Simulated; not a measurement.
Born–Oppenheimer molecular dynamics of C2H4N (7 atoms, charge 1, multiplicity 1). It goes on from the last frame of an earlier run, with new velocities.

All numbers below come from an electronic-structure code, RKS PBE-D4/STO-3G.

```json
{
 "ensemble": "NVT, Langevin thermostat",
 "time step": "0.5 fs",
 "steps asked": "400",
 "set temperature": "400 K",
 "friction": "0.01 /fs",
 "masses": "H 10 u",
 "seed": "511516"
}
```

First frame:

```xyz
7
Properties=species:S:1:pos:R:3
C -1.342 -0.754 -0.877
C -0.803 0.151 -0.228
N -0.309 1.114 0.709
H -1.664 -1.618 -1.390
H -0.797 1.238 1.643
H 0.704 0.818 0.989
H -0.265 2.060 0.238
```

What does the run give?

The run went to its last step.

```yaml
steps_done: 400
time_covered: 200 fs
mean_temperature_over_the_second_half: 507 K
spread_of_the_potential_energy_over_the_second_half: 10.4 meV per atom
mean_potential_energy_of_the_second_half_above_the_start: 16.8 meV per atom
```

The mean temperature of the second half is 27 % above the set value. A run of 0.2 ps of so small a system gives no equilibrium averages. Limits of this set-up: minimal basis.

What happens to the structure?

The same pairs are bonded in the first frame and the last. Pairs count as bonded within 1.25 times the sum of covalent radii (0.12 Å more for H–H). The details hang on the random start.

How do temperature and energy run in time?


```tsv
time (fs)	T (K)	potential energy less start (eV)
0	343	0.000
6.5	391	-0.013
13	421	-0.029
19.5	340	0.101
26	415	0.142
32.5	296	0.237
39	238	0.169
45.5	328	0.029
52	501	-0.029
58.5	450	0.066
65	368	0.172
71.5	528	0.128
78	463	0.132
84.5	500	-0.015
91	443	0.020
97.5	401	0.035
104	465	0.021
110.5	528	-0.045
117	685	-0.006
123.5	531	0.175
130	532	0.146
136.5	542	0.160
143	673	0.068
149.5	478	0.230
156	583	0.099
162.5	613	0.047
169	411	0.078
175.5	447	0.064
182	459	0.123
188.5	578	0.055
195	412	0.214
```

Run time: 2.8 min on 1 thread of Arm Neoverse V2 (shared host), peak memory 0.069 GiB.
